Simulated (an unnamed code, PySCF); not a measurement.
Molecule: CH$_{6}$NSi, net charge 0, doublet state. It need not be the lowest isomer of its formula. 
Coordinates optimised at B3LYP-D3(BJ)/def2-TZVP (unnamed code):
```
N
H 1 1.0075
C 1 1.3858 2 115.21
H 3 1.0782 1 119.05 2 12.92
H 3 1.0792 4 120.20 1 -161.56
Si 1 1.7348 2 118.69 3 -171.63
H 6 1.4791 1 106.31 2 -12.64
H 6 1.4822 7 110.93 1 119.39
H 6 1.4845 7 109.83 8 118.66
```
Charge 0, spin multiplicity 2.


Wanted: enthalpy of formation at 298 K (from the atomisation energy, B3LYP-D3(BJ)/def2-TZVP harmonic zero-point and thermal terms from PySCF, and the atoms' enthalpies of formation in the G2/97 table, which holds older values for B and Si; no spin-orbit terms, and no core term in the frozen-core levels), in kJ/mol. Cores are frozen in the correlated levels unless marked. UHF or UKS for open shells. No spin-orbit coupling. Non-relativistic unless marked X2C. The coupled-cluster limit lacks core correlation, which all-electron functionals hold. Basis-set limits of correlation are two-point, X^-3; Hartree-Fock from the larger set.

| level | program | enthalpy of formation at 298 K (kJ/mol) |
|---|---|---|
| BLYP-D3(BJ)/def2-TZVPD | unnamed code + dftd3 | 122.1 |

Estimate the value at CCSD(T)/CBS(aug-cc-pV(T+d)Z,aug-cc-pV(Q+d)Z) as computed with the unnamed code.

133.6 kJ/mol, so BLYP-D3(BJ)/def2-TZVPD differs from it by -11.5 kJ/mol.
